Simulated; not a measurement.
**What a trial cell of K3Sr relaxes into**

All numbers below come from DFT PBE, scalar-relativistic, plane waves, PAW. Cutoff 420 eV, Γ-centred k mesh, Gaussian smearing, no spin polarisation in the final step.

K3Sr was placed on the Cu3Au (L1_2) structure type (Pm-3m, No. 221), with Sr in place of Au, K in place of Cu, at a guessed volume.

```
K Sr
1.0
     6.08405    0.00000    0.00000
     0.00000    6.08405    0.00000
     0.00000    0.00000    6.08405
K Sr
3 1
Cartesian
  0.0000 3.0420 3.0420
  3.0420 0.0000 3.0420
  3.0420 3.0420 0.0000
  0.0000 0.0000 0.0000
```

Cell and atoms relax at zero pressure; the relaxation can't lower the symmetry of the start.

Formation energies are uncorrected and refer to the elements' standard structures at the same level.

Q: What does it relax into?

A: It keeps Pm-3m (No. 221). The result has the Cu3Au (L1_2) structure. Conventional cell: a = 6.486 Å. K has 4 Sr at 4.59 Å and 8 K at 4.59 Å; around Sr lie 12 K at 4.59 Å.

Space group Pm-3m (No. 221). a = 6.486 Å, b = 6.486 Å, c = 6.486 Å, α = 90.00°, β = 90.00°, γ = 90.00°
| atom | site | symmetry | x | y | z |
| --- | --- | --- | --- | --- | --- |
| K | 3c | 4/mm.m | 0.0000 | 0.5000 | 0.5000 |
| Sr | 1a | m-3m | 0.0000 | 0.0000 | 0.0000 |

Q: What are its volume, energy, density and gap?

A: The volume per atom is 68.22 Å³, the density is 1.25 g/cm³ and the energy over the elements is 0.11 eV/atom. The gap on the 8×8×8 mesh is 0 eV (a metal).

The final run used a 8×8×8 mesh on its 4-atom cell and 0.10 eV smearing. For metals, differences of a few meV/atom aren't resolved. Symmetry constrained the relaxation, so the result can be a saddle point. The steps took about 2.9 core-minutes in all.